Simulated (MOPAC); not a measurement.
**MNDOD run of C6H4 (benzyne)**

Aim: the vertical ionisation energy of C6H4 (benzyne) at MNDOD, from 2 runs. 

Program for the calculation: MOPAC 23.2.5.

13 further runs of the same task are left out: 13 set aside as unsound or not needed.

### Step 1. The structure to begin with

C6H4 has 10 atoms, charge 0, and is taken as a singlet. SMILES: `c1ccccc#1`. Geometry: optimised at MNDOD.

Bond lengths: C1–C2 1.382 Å, C2–C3 1.424 Å, C3–C4 1.433 Å, C4–C5 1.424 Å, C1–C6 1.253 Å, C5–C6 1.382 Å, C2–H7 1.082 Å, C3–H8 1.090 Å, C4–H9 1.090 Å, C5–H10 1.082 Å. Some angles: C1–C2–C3 107.8°, C2–C1–C6 129.0°, C2–C3–C4 123.2°, C3–C4–C5 123.2°, C4–C5–C6 107.8°, C1–C6–C5 129.0°, C1–C2–H7 127.6°, C3–C2–H7 124.6°, C2–C3–H8 118.5°, C4–C3–H8 118.3°. A long bond or contact: C3–C6 2.634 Å.

### Step 2. The harmonic vibrations at MNDOD

Contents of c6h4.mop:

```
mndod thermo(200,600,200) force aux(precision=9) threads=1
benzyne, MNDOD

C      0.231341 +1    -0.241845 +1    -1.614539 +1
C      0.187039 +1    -1.343093 +1    -0.780700 +1
C     -0.021908 +1    -0.875863 +1     0.548167 +1
C     -0.153332 +1     0.512314 +1     0.879957 +1
C     -0.087337 +1     1.554547 +1    -0.088156 +1
C      0.116378 +1     0.971543 +1    -1.324519 +1
H      0.289182 +1    -2.384495 +1    -1.056595 +1
H     -0.085238 +1    -1.607922 +1     1.353793 +1
H     -0.311405 +1     0.781152 +1     1.924801 +1
H     -0.183669 +1     2.608680 +1     0.136779 +1
```

The run is started by

```sh
$ mopac c6h4.mop
```

c6h4.out:

```text
MOPAC v23.2.5
MNDOD CALCULATION RESULTS
[...]
           Empirical Formula: C6 H4  =    10 atoms
      MOLECULAR POINT GROUP   :   C2v
[...]
 DIPOLE           X         Y         Z       TOTAL
 POINT-CHG.     1.271     1.029     0.000     1.635
 HYBRID        -0.186    -0.150    -0.000     0.239
 SUM            1.085     0.879     0.000     1.396
          GRADIENT NORM =   0.07086
[...]
          ZERO POINT ENERGY      49.909 KCAL/MOL
[...]
 FREQUENCY           383.72         C  1 -- C  2         +17.2% ( 85.5%)      0.0%
[...]
 FREQUENCY           457.75         C  3 -- C  4         +25.2% ( 94.5%)      0.0%
[...]
 FREQUENCY          3401.48         C  3 -- H  8         +48.4% ( 70.7%)    100.0%
[...]
 FREQUENCY          3410.53         C  4 -- H  9         +48.0% ( 70.3%)    100.0%
[...]
 FREQUENCY          3463.27         C  5 -- H 10         +48.6% ( 70.6%)    100.0%
[...]
 FREQUENCY          3465.04         C  2 -- H  7         +48.4% ( 70.4%)    100.0%
[...]
   TEMP. (K)   PARTITION FUNCTION   H.O.F.    ENTHALPY  HEAT CAPACITY ENTROPY
                                   KCAL/MOL   CAL/MOLE    CAL/K/MOL  CAL/K/MOL
 298.00  VIB.     0.1743D+01                   915.5763     9.8356     4.1770
         ROT.     0.3919D+05                   888.3052     2.9809    23.9984
         INT.     0.6832D+05                  1803.8815    12.8165    28.1754
         TRA.     0.6418D+27                  1480.5087     4.9681    38.9015
         TOT.                      138.597    3284.3902    17.7847    67.0770
 200.00  VIB.     0.1171D+01                   224.8203     4.3710     1.4386
         ROT.     0.2155D+05                   596.1780     2.9809    22.8097
[...]
           FORCE CONSTANT IN CARTESIAN COORDINATES (Millidynes/A)
    ATOM   CHEMICAL       X               Y               Z
   NUMBER   SYMBOL  FORCE CONSTANT  FORCE CONSTANT  FORCE CONSTANT
      1       C       12.409214        9.579894        1.128336
      2       C       11.730177       11.230255        2.252804
      3       C       11.767790       10.258937        2.530851
      4       C       10.546062       11.480665        2.530851
      5       C       10.227069       12.733362        2.252804
      6       C        7.444736       14.544371        1.128336
      7       H        2.990394        4.470069        0.395606
      8       H        6.238870        1.105425        0.386586
      9       H        1.738936        5.605359        0.386586
     10       H        3.262097        4.198367        0.395606
[...]
 * JOB ENDED NORMALLY *
[...]
```

Wall time 0.1 s (1 thread of Intel Xeon Platinum 8375C at 2.90GHz (Ice Lake), shared host).

### Step 3. The doublet cation: the energy at MNDOD

Contents of calc.mop:

```
MNDOD CHARGE=1 DISP 1SCF DOUBLET UHF AUX(PRECISION=9) THREADS=1
C6H4 energy

C 0.231341 1 -0.241845 1 -1.614539 1
C 0.187039 1 -1.343093 1 -0.780700 1
C -0.021908 1 -0.875863 1 0.548167 1
C -0.153332 1 0.512314 1 0.879957 1
C -0.087337 1 1.554547 1 -0.088156 1
C 0.116378 1 0.971543 1 -1.324519 1
H 0.289182 1 -2.384495 1 -1.056595 1
H -0.085238 1 -1.607922 1 1.353793 1
H -0.311405 1 0.781152 1 1.924801 1
H -0.183669 1 2.608680 1 0.136779 1
```

The run is started by

```sh
$ mopac calc.mop
```

calc.out:

```text
MOPAC v23.2.5
MNDOD CALCULATION RESULTS
[...]
           Empirical Formula: C6 H4  =    10 atoms
      MOLECULAR POINT GROUP   :   C2v
[...]
     SCF FIELD WAS ACHIEVED
[...]
                              SUM =        352.61711 KCAL/MOL = FINAL HEAT OF FORMATION
          TOTAL ENERGY            =       -808.83744 EV
          ELECTRONIC ENERGY       =      -2931.31792 EV
          CORE-CORE REPULSION     =       2122.48047 EV
          COSMO AREA              =        116.00 SQUARE ANGSTROMS
          COSMO VOLUME            =        105.22 CUBIC ANGSTROMS
          IONIZATION POTENTIAL    =         15.610454 EV
          ALPHA SOMO LUMO (EV)    =        -15.610 -8.129
          BETA  SOMO LUMO (EV)    =        -15.620 -8.613
          NO. OF ALPHA ELECTRONS  =         14
          NO. OF BETA  ELECTRONS  =         13
          MOLECULAR WEIGHT        =         76.0976         POINT GROUP:  C2v
[...]
                             CARTESIAN COORDINATES
   1    C        0.231341000    -0.241845000    -1.614539000
   2    C        0.187039000    -1.343093000    -0.780700000
   3    C       -0.021908000    -0.875863000     0.548167000
   4    C       -0.153332000     0.512314000     0.879957000
   5    C       -0.087337000     1.554547000    -0.088156000
   6    C        0.116378000     0.971543000    -1.324519000
   7    H        0.289182000    -2.384495000    -1.056595000
   8    H       -0.085238000    -1.607922000     1.353793000
   9    H       -0.311405000     0.781152000     1.924801000
  10    H       -0.183669000     2.608680000     0.136779000
           Empirical Formula: C6 H4  =    10 atoms
[...]
              NET ATOMIC CHARGES AND DIPOLE CONTRIBUTIONS
  ATOM NO.   TYPE          CHARGE      No. of ELECS.   s-Pop       p-Pop
    1          C           0.181676        3.8183     1.22900     2.58933
    2          C           0.031089        3.9689     1.21308     2.75583
    3          C          -0.014920        4.0149     1.23046     2.78446
    4          C          -0.014908        4.0149     1.23046     2.78445
    5          C           0.031073        3.9689     1.21308     2.75585
    6          C           0.181717        3.8183     1.22900     2.58929
    7          H           0.164995        0.8350     0.83501
    8          H           0.137139        0.8629     0.86286
    9          H           0.137142        0.8629     0.86286
   10          H           0.164997        0.8350     0.83500
 DIPOLE           X         Y         Z       TOTAL
 POINT-CHG.    -0.035    -0.072     0.288     0.299
 HYBRID         0.136     0.283    -1.132     1.175
 SUM            0.101     0.212    -0.844     0.876
[...]
                    (S**2)  =    0.768237
[...]
 * JOB ENDED NORMALLY *
[...]
```

Run time: 0.04 s. Hardware: 1 thread of Intel Xeon Platinum 8375C at 2.90GHz (Ice Lake), shared host.

### Step 4. Results

Level: MNDOD.

| quantity | value |
| --- | --- |
| run 2, MNDOD: heat of formation | 138.6 kcal/mol |
| run 2, MNDOD: lowest harmonic wavenumber | 384 cm⁻¹ |
| run 2, MNDOD: highest harmonic wavenumber | 3465 cm⁻¹ |
| run 2, MNDOD: zero-point energy | 208.8 kJ/mol |
| doublet cation: total energy | -29.72423 Eh |
| doublet cation: HOMO energy (over α and β) | -15.61 eV |
| doublet cation: LUMO energy (over α and β) | -8.61 eV |
| doublet cation: heat of formation | 352.6 kcal/mol |
| doublet cation: ⟨S²⟩ | 0.768 |
| vertical ionisation energy (to the doublet cation) | 9.281 eV |

In words: Removing an electron at fixed nuclei costs 9.28 eV (895 kJ/mol). All 24 modes (run 2, MNDOD) are real, so the shape is a minimum at this level.
